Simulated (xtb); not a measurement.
# Si3H8 (trisilane): levels of theory compared

Aim: a comparison of 3 runs (GFN2-xTB, GFN0-xTB, GFN1-xTB) of Si3H8 (trisilane). 

The results are computed with xtb 6.7.1.

7 further runs of the same task are left out: 7 set aside as unsound or not needed.

## (1) The structure to begin with

Si3H8 has 11 atoms, charge 0, and is taken as a singlet. SMILES: `[SiH3][SiH2][SiH3]`. The Si1–Si2 distance was set to 2.689 Å, away from the relaxed value.

Bond lengths: Si2–Si3 2.338 Å, Si1–H4 1.488 Å, Si1–H5 1.488 Å, Si1–H6 1.488 Å, Si2–H7 1.490 Å, Si2–H8 1.490 Å, Si3–H9 1.488 Å, Si3–H10 1.488 Å, Si3–H11 1.488 Å. Some angles: Si2–Si3–H9 109.8°, Si2–Si3–H10 109.8°, Si2–Si3–H11 111.2°, Si3–Si2–H7 109.6°, Si3–Si2–H8 109.6°, H9–Si3–H10 108.5°, H9–Si3–H11 108.7°, H10–Si3–H11 108.7°, H7–Si2–H8 108.1°, H4–Si1–H5 108.7°. A long bond or contact: Si1–Si2 2.689 Å.

## (2) Energy and gradient at GFN2-xTB (run 1)

struc.xyz reads:

```xyz
11

Si    -1.41708300     1.69286800    -0.55961600
Si    -0.46257000    -0.80730000    -0.29632000
Si     1.63193000    -0.77440000     0.74275000
H     -2.75036300     1.69385800    -1.21946600
H     -0.47854300     2.50657800    -1.37841600
H     -1.54705300     2.32622800     0.78029400
H     -0.34340000    -1.44016000    -1.64016000
H     -1.41038000    -1.62080000     0.51639000
H      1.51595000    -0.15494000     2.09043000
H      2.58382000     0.03178000    -0.06805000
H      2.17961000    -2.14916000     0.89477000
```

Launch:

```
$ xtb struc.xyz --gfn 2 --grad --json | tee run.log
```

Log:

```text
* xtb version 6.7.1
[...]
          :  # basis functions                  38          :
[...]
          :  # electrons                        20          :
[...]
          :  Hamiltonian                  GFN2-xTB          :
[...]
          :  net charge                          0          :
          :  unpaired electrons                  0          :
[...]
   *** convergence criteria satisfied after 13 iterations ***
[...]
         ::                     SUMMARY                     ::
         :::::::::::::::::::::::::::::::::::::::::::::::::::::
         :: total energy              -9.217857538416 Eh    ::
         :: gradient norm              0.042056744087 Eh/a0 ::
         :: HOMO-LUMO gap              3.261879357283 eV    ::
         ::.................................................::
         :: SCC energy                -9.284255724026 Eh    ::
         :: -> isotropic ES            0.019502335278 Eh    ::
         :: -> anisotropic ES          0.001035665830 Eh    ::
         :: -> anisotropic XC          0.009605238148 Eh    ::
         :: -> dispersion             -0.007531498474 Eh    ::
         :: repulsion energy           0.066398185610 Eh    ::
         :: add. restraining           0.000000000000 Eh    ::
         :: total charge              -0.000000000000 e     ::
         :::::::::::::::::::::::::::::::::::::::::::::::::::::
[...]
        10        2.0000           -0.3400962              -9.2545 (HOMO)
        11                         -0.2202244              -5.9926 (LUMO)
[...]
     #   Z          covCN         q      C6AA      α(0)
     1  14 Si       3.347     0.365   116.774    21.593
     2  14 Si       3.368     0.289   116.259    21.409
     3  14 Si       3.666     0.359   100.929    19.254
     4   1 H        0.911    -0.115     6.142     3.877
     5   1 H        0.911    -0.122     6.426     3.965
     6   1 H        0.911    -0.122     6.425     3.965
     7   1 H        0.910    -0.128     6.679     4.043
     8   1 H        0.910    -0.128     6.678     4.042
     9   1 H        0.911    -0.139     7.135     4.178
    10   1 H        0.911    -0.139     7.136     4.179
    11   1 H        0.911    -0.120     6.304     3.928
[...]
          | TOTAL ENERGY               -9.217857538416 Eh   |
          | GRADIENT NORM               0.042056744087 Eh/α |
          | HOMO-LUMO GAP               3.261879357283 eV   |
           -------------------------------------------------
[...]
```

Standard error:

```text
normal termination of xtb
```

It took 0.06 s on 1 thread of AMD EPYC 7R43 (Zen 3), shared host.

## (3) Energy and forces at GFN0-xTB (run 2)

input.xyz reads:

```xyz
11

Si    -1.41708     1.69287    -0.55962
Si    -0.46257    -0.80730    -0.29632
Si     1.63193    -0.77440     0.74275
H     -2.75036     1.69386    -1.21947
H     -0.47854     2.50658    -1.37842
H     -1.54705     2.32623     0.78029
H     -0.34340    -1.44016    -1.64016
H     -1.41038    -1.62080     0.51639
H      1.51595    -0.15494     2.09043
H      2.58382     0.03178    -0.06805
H      2.17961    -2.14916     0.89477
```

Launch:

```
$ xtb input.xyz --grad --json --gfn0 | tee input.out
```

Log:

```text
* xtb version 6.7.1
[...]
[WARNING] Please study the warnings concerning your input carefully
-1- prog_main_parseArguments: The use of '--gfn0' is discouraged, please use '--gfn 0' next time
########################################################################
[...]
          :  # basis functions                  46          :
[...]
          :  # electrons                        20          :
[...]
 Zeroth order Hamiltonian       ...        0 min,  0.001 sec (  8.048%)
[...]
         ::                     SUMMARY                     ::
         :::::::::::::::::::::::::::::::::::::::::::::::::::::
         :: total energy              -9.914980069319 Eh    ::
         :: gradient norm              0.053423902987 Eh/a0 ::
         :: HOMO-LUMO gap              1.940908969626 eV    ::
         ::.................................................::
         :: H0 energy                 -9.926985464554 Eh    ::
         :: repulsion energy           0.082669662749 Eh    ::
         :: electrostat energy        -0.067993693839 Eh    ::
         :: -> Gsolv                   0.000000000000 Eh    ::
         ::    -> Gsasa                0.000000000000 Eh    ::
         ::    -> Gshift               0.000000000000 Eh    ::
         :: dispersion energy         -0.002670573675 Eh    ::
         :: short-range corr.          0.000000000000 Eh    ::
         :: add. restraining           0.000000000000 Eh    ::
         :: total charge              -0.000000000000 e     ::
         :::::::::::::::::::::::::::::::::::::::::::::::::::::
[...]
        10        2.0000           -0.3541010              -9.6356 (HOMO)
        11                         -0.2827739              -7.6947 (LUMO)
[...]
     #   Z          covCN         q      C6AA      α(0)
     1  14 Si       3.347     0.380   154.824    24.007
     2  14 Si       3.368     0.285   156.304    23.964
     3  14 Si       3.666     0.363   142.349    22.068
     4   1 H        0.911    -0.126     6.592     4.016
     5   1 H        0.911    -0.131     6.776     4.072
     6   1 H        0.911    -0.131     6.776     4.072
     7   1 H        0.910    -0.129     6.715     4.054
     8   1 H        0.910    -0.129     6.715     4.054
     9   1 H        0.911    -0.129     6.721     4.055
    10   1 H        0.911    -0.129     6.722     4.055
    11   1 H        0.911    -0.123     6.430     3.966
[...]
          | TOTAL ENERGY               -9.914980069319 Eh   |
          | GRADIENT NORM               0.053423902987 Eh/α |
          | HOMO-LUMO GAP               1.940908969626 eV   |
           -------------------------------------------------
[...]
```

Standard error:

```text
normal termination of xtb
```

Wall time 0.088 s (1 thread of AMD EPYC 7R43 (Zen 3), shared host).

## (4) Energy and gradient at GFN1-xTB (run 3)

detailed.inp reads:

```
$chrg 0
$spin 0
$end
```

geom.xyz reads:

```xyz
11
H8Si3
Si    -1.417083     1.692868    -0.559616
Si    -0.462570    -0.807300    -0.296320
Si     1.631930    -0.774400     0.742750
H     -2.750363     1.693858    -1.219466
H     -0.478543     2.506578    -1.378416
H     -1.547053     2.326228     0.780294
H     -0.343400    -1.440160    -1.640160
H     -1.410380    -1.620800     0.516390
H      1.515950    -0.154940     2.090430
H      2.583820     0.031780    -0.068050
H      2.179610    -2.149160     0.894770
```

Launch:

```
$ xtb geom.xyz -I detailed.inp --json --grad --gfn 1 > geom.out
```

Log:

```text
* xtb version 6.7.1
[...]
          :  # basis functions                  46          :
[...]
          :  # electrons                        20          :
[...]
          :  Hamiltonian                  GFN1-xTB          :
[...]
          :  net charge                          0          :
          :  unpaired electrons                  0          :
[...]
   *** convergence criteria satisfied after 10 iterations ***
[...]
         ::                     SUMMARY                     ::
         :::::::::::::::::::::::::::::::::::::::::::::::::::::
         :: total energy              -9.830277527588 Eh    ::
         :: gradient norm              0.059252369112 Eh/a0 ::
         :: HOMO-LUMO gap              3.457211028283 eV    ::
         ::.................................................::
         :: SCC energy                -9.895319669096 Eh    ::
         :: -> electrostatic           0.012125991873 Eh    ::
         :: repulsion energy           0.068894499319 Eh    ::
         :: dispersion energy         -0.003852357811 Eh    ::
         :: halogen bond corr.         0.000000000000 Eh    ::
         :: add. restraining           0.000000000000 Eh    ::
         :: total charge               0.000000000000 e     ::
         :::::::::::::::::::::::::::::::::::::::::::::::::::::
[...]
        10        2.0000           -0.4046130             -11.0101 (HOMO)
        11                         -0.2775628              -7.5529 (LUMO)
[...]
     #   Z sym  total        # sym  WBO       # sym  WBO       # sym  WBO
 ---------------------------------------------------------------------------
     1  14 Si   3.814 --     6 H    0.914     5 H    0.914     4 H    0.913
                             2 Si   0.902     3 Si   0.102
     2  14 Si   3.988 --     3 Si   1.043     1 Si   0.902     8 H    0.888
                             7 H    0.888
     3  14 Si   3.972 --     2 Si   1.043    10 H    0.907     9 H    0.907
                            11 H    0.905     1 Si   0.102
     4   1 H    0.985 --     1 Si   0.913
     5   1 H    0.992 --     1 Si   0.914
     6   1 H    0.992 --     1 Si   0.914
     7   1 H    0.992 --     2 Si   0.888
     8   1 H    0.992 --     2 Si   0.888
     9   1 H    0.989 --     3 Si   0.907
    10   1 H    0.989 --     3 Si   0.907
[...]
          | TOTAL ENERGY               -9.830277527588 Eh   |
          | GRADIENT NORM               0.059252369112 Eh/α |
          | HOMO-LUMO GAP               3.457211028283 eV   |
           -------------------------------------------------
[...]
```

Standard error:

```text
normal termination of xtb
```

Wall time 0.06 s (1 thread of AMD EPYC 7R43 (Zen 3), shared host).

## (5) All runs side by side

| run | level | energy (Eh) | dipole moment (D) | HOMO energy (eV) | LUMO energy (eV) | wall time |
| --- | --- | --- | --- | --- | --- | --- |
| 1 | GFN2-xTB | -9.217858 | 0.19 | -9.25 | -5.99 | 0.06 s |
| 2 | GFN0-xTB | -9.914980 | 0.36 | -9.64 | -7.69 | 0.088 s |
| 3 | GFN1-xTB | -9.830278 | 0.15 | -11.01 | -7.55 | 0.06 s |

## (6) Outcome

```
                       quantity          value
            run 3: total energy    -9.83028 Eh
           run 3: dipole moment         0.15 D
             run 3: HOMO energy      -11.01 eV
             run 3: LUMO energy       -7.55 eV
           run 3: HOMO–LUMO gap        3.46 eV
       run 3: dispersion energy  -10.11 kJ/mol
run 3: largest force on an atom     1.956 eV/Å
```

**Reading.** The dipole moment (its size) runs from 0.15 D (GFN1-xTB) to 0.36 D (GFN0-xTB). The HOMO–LUMO gap runs from 1.94 eV (GFN0-xTB) to 3.46 eV (GFN1-xTB). Force-field and semi-empirical energies have zeros of their own, so their totals don't compare. All runs together took 0.21 s, the longest 0.088 s.
